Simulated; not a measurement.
Reactions of CH5NS2, SMILES `NCSS`.

Gas-phase electronic energies from the program, PBE0-D4/def2-TZVP geometries. CCSD(T)/CBS is the MP2 limit (def2-TZVPP, def2-QZVPP) plus CCSD(T) − MP2 in def2-TZVPP, frozen cores. This one scheme is used for every species, atoms too. Functionals use def2-TZVPP. No spin–orbit coupling; open shells (•) take unrestricted orbitals. Spin–orbit coupling would lower the free atoms: a little for C, S. One conformer a species, not always the lowest.

```csv
reaction,CCSD(T)/CBS(def2) (kJ/mol)
`NCSS` + `OCS` → `NCSCO` + `SS`,3
`NCSS` → C• + 5 H• + N• + 2 S•,2959
`NCSS` + CH₃NH₂ → `CNCSS` + NH₃,-18
`NCSS` + H₂ → `CSS` + NH₃,-81
`NCSS` + `OCO` → `NCOCO` + `SS`,?
```

**Question.** Fill in the missing values. (Best estimate.)

**Answer.** The calculation gave: `NCSS` + `OCO` → `NCOCO` + `SS`: +50.3 kJ/mol.

Largest T1 diagnostic: 0.012, for `CNCSS`.

Wall-clock times of runs on species here: PBE0-D4/def2-TZVP vibrational analysis (7 runs), 0.15 s to 2 min each. They ran on 2 threads of various AMD EPYC, Arm Neoverse and Intel Xeon processors (where recorded). Some shared hosts; development build.
